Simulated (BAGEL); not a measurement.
# B2PH5 (SMILES BPB): HF/def2-SVPD (density fitting with qzvpp-jkfit)

Aim: the vertical singlet–triplet gap of B2PH5 at HF/def2-SVPD (density fitting with qzvpp-jkfit), from 2 runs. 

The calculation is run with BAGEL 1.2.2.

15 further runs of the same task are left out: 15 set aside as unsound or not needed.

## (1) The molecule

The species is B2PH5 (8 atoms), meant as a singlet with charge 0. SMILES: `BPB`. Geometry: relaxed at GFN2-xTB.

Bond lengths: B1–P2 1.795 Å, P2–B3 1.795 Å, B1–H4 1.168 Å, B1–H5 1.171 Å, P2–H6 1.376 Å, B3–H7 1.168 Å, B3–H8 1.171 Å. Angles: B1–P2–B3 128.2°, B1–P2–H6 115.8°, B3–P2–H6 115.8°, P2–B1–H4 121.0°, P2–B1–H5 118.0°, P2–B3–H7 121.0°, P2–B3–H8 118.0°, H4–B1–H5 121.0°, H7–B3–H8 121.0°.

## (2) The energy at HF/def2-SVPD (density fitting with qzvpp-jkfit)

File input.json:

```json
{ "bagel": [

{
  "title": "molecule",
  "basis": "def2-svpd.json",
  "df_basis": "qzvpp-jkfit",
  "angstrom": "true",
  "geometry": [
    { "atom": "B", "xyz": [   -1.222880,    0.755110,   -0.773190 ] },
    { "atom": "P", "xyz": [   -0.053230,    0.244130,    0.489240 ] },
    { "atom": "B", "xyz": [    1.289880,   -0.938350,    0.346080 ] },
    { "atom": "H", "xyz": [   -2.093210,    1.493130,   -0.523530 ] },
    { "atom": "H", "xyz": [   -1.084030,    0.331020,   -1.855290 ] },
    { "atom": "H", "xyz": [   -0.275110,    0.748970,    1.749410 ] },
    { "atom": "H", "xyz": [    1.940270,   -1.226150,    1.273170 ] },
    { "atom": "H", "xyz": [    1.498310,   -1.407840,   -0.705890 ] }
  ]
},
{ "title": "hf" },
{ "title": "print", "file": "orbitals.molden", "orbitals": "true" }

]}
```

The basis set def2-SVPD is read from a file made from the Basis Set Exchange's data (not shown).

Command:

```
$ BAGEL_NUM_THREADS=1 BAGEL input.json > input.out
```

The program printed:

```text
* using 1 threads per process

  ===============================================================
  ===============================================================

  *** Geometry ***

  { "atom" : "B", "xyz" : [     -2.310908,      1.426951,     -1.461117 ] },
  { "atom" : "P", "xyz" : [     -0.100590,      0.461339,      0.924530 ] },
  { "atom" : "B", "xyz" : [      2.437520,     -1.773225,      0.653996 ] },
  { "atom" : "H", "xyz" : [     -3.955594,      2.821607,     -0.989328 ] },
  { "atom" : "H", "xyz" : [     -2.048520,      0.625537,     -3.505990 ] },
  { "atom" : "H", "xyz" : [     -0.519883,      1.415348,      3.305906 ] },
  { "atom" : "H", "xyz" : [      3.666579,     -2.317088,      2.405943 ] },
  { "atom" : "H", "xyz" : [      2.831396,     -2.660432,     -1.333939 ] },

  Number of auxiliary basis functions:      368

  Since a DF basis is specified, we compute 2- and 3-index integrals:
    o Being stored without compression. Storage requirement is 0.032 GB

  Number of basis functions:      104
  Number of electrons      :       30

    * METHOD: MOLECULE                             0.15

  *** RHF ***

  === Nuclear Repulsion ===
    81.8141465121

      * DIIS with orbital gradients will be used.

  === RHF iteration (def2-svpd.json) ===
      0       -392.75957968          0.01070246           0.04
      1       -392.83351501          0.00334469           0.04
      2       -392.84074978          0.00108922           0.04
      3       -392.84165018          0.00014843           0.04
      4       -392.84167588          0.00004686           0.04
      5       -392.84167875          0.00001317           0.04
      6       -392.84167895          0.00000413           0.04
      7       -392.84167896          0.00000102           0.04
      8       -392.84167896          0.00000032           0.04
      9       -392.84167897          0.00000011           0.04
     10       -392.84167897          0.00000004           0.04
     11       -392.84167897          0.00000001           0.04
     12       -392.84167897          0.00000000           0.04
    * SCF iteration converged.

    * Permanent dipole moment:
           (    0.042833,    -0.088374,    -0.229533) a.u.

    * METHOD: HF                                   0.60

    * METHOD: PRINT                                0.03

  ===============================================================
```

Run time: 0.93 s. Hardware: 1 thread of Arm Neoverse V1, shared host; peak memory 0.11 GiB.

## (3) The triplet, same level

File input.json:

```json
{ "bagel": [

{
  "title": "molecule",
  "basis": "def2-svpd.json",
  "df_basis": "qzvpp-jkfit",
  "angstrom": true,
  "geometry": [
    { "atom": "B", "xyz": [      -1.222880,       0.755110,      -0.773190 ] },
    { "atom": "P", "xyz": [      -0.053230,       0.244130,       0.489240 ] },
    { "atom": "B", "xyz": [       1.289880,      -0.938350,       0.346080 ] },
    { "atom": "H", "xyz": [      -2.093210,       1.493130,      -0.523530 ] },
    { "atom": "H", "xyz": [      -1.084030,       0.331020,      -1.855290 ] },
    { "atom": "H", "xyz": [      -0.275110,       0.748970,       1.749410 ] },
    { "atom": "H", "xyz": [       1.940270,      -1.226150,       1.273170 ] },
    { "atom": "H", "xyz": [       1.498310,      -1.407840,      -0.705890 ] }
  ]
},

{ "title": "uhf", "nopen": 2 },

{ "title": "print", "file": "orbitals.molden", "orbitals": true }

]}
```

The basis set def2-SVPD is read from a file made from the Basis Set Exchange's data (not shown).

Command:

```
$ BAGEL_NUM_THREADS=1 BAGEL input.json > input.out
```

The program printed:

```text
* using 1 threads per process

  ===============================================================
  ===============================================================

  *** Geometry ***

  { "atom" : "B", "xyz" : [     -2.310908,      1.426951,     -1.461117 ] },
  { "atom" : "P", "xyz" : [     -0.100590,      0.461339,      0.924530 ] },
  { "atom" : "B", "xyz" : [      2.437520,     -1.773225,      0.653996 ] },
  { "atom" : "H", "xyz" : [     -3.955594,      2.821607,     -0.989328 ] },
  { "atom" : "H", "xyz" : [     -2.048520,      0.625537,     -3.505990 ] },
  { "atom" : "H", "xyz" : [     -0.519883,      1.415348,      3.305906 ] },
  { "atom" : "H", "xyz" : [      3.666579,     -2.317088,      2.405943 ] },
  { "atom" : "H", "xyz" : [      2.831396,     -2.660432,     -1.333939 ] },

  Number of auxiliary basis functions:      368

  Since a DF basis is specified, we compute 2- and 3-index integrals:
    o Being stored without compression. Storage requirement is 0.032 GB

  Number of basis functions:      104
  Number of electrons      :       30

    * METHOD: MOLECULE                             0.16

  *** Open-shell HF ***

  === Nuclear Repulsion ===
    81.8141465121

      * DIIS with orbital gradients will be used.

  === UHF iteration (def2-svpd.json) ===
      0       -392.61498488          0.02566568           0.09
      1       -392.72517547          0.00750424           0.10
      2       -392.73541920          0.00213322           0.10
      3       -392.73654599          0.00074408           0.10
      4       -392.73676326          0.00012789           0.09
      5       -392.73678257          0.00003182           0.09
      6       -392.73678442          0.00001167           0.09
      7       -392.73678469          0.00000367           0.09
      8       -392.73678472          0.00000118           0.09
      9       -392.73678472          0.00000040           0.08
     10       -392.73678472          0.00000020           0.09
     11       -392.73678472          0.00000013           0.09
     12       -392.73678472          0.00000009           0.09
     13       -392.73678472          0.00000006           0.09
     14       -392.73678472          0.00000003           0.08
     15       -392.73678472          0.00000001           0.09
     16       -392.73678472          0.00000001           0.09
    * SCF iteration converged.

    * S^2 (UHF) is 2.0159

    * Permanent dipole moment:
           (    0.105773,    -0.339716,    -0.749951) a.u.

    * METHOD: UHF                                  1.66

    * METHOD: PRINT                                0.03

  ===============================================================
```

It took 2 s on 1 thread of Arm Neoverse V1, shared host; peak memory 0.11 GiB.

## (4) What came out

At HF/def2-SVPD (density fitting with qzvpp-jkfit):

| quantity | value |
| --- | --- |
| singlet: total energy | -392.84168 Eh |
| singlet: dipole moment | 0.63 D |
| singlet: HOMO energy | -9.48 eV |
| singlet: LUMO energy | 1.07 eV |
| singlet: HOMO–LUMO gap | 10.56 eV |
| triplet: total energy | -392.73678 Eh |
| triplet: dipole moment | 2.11 D |
| triplet: ⟨S²⟩ | 2.016 |
| vertical energy of the triplet above the singlet | 2.854 eV |

At this shape the triplet lies 2.85 eV (275 kJ/mol) above the singlet.
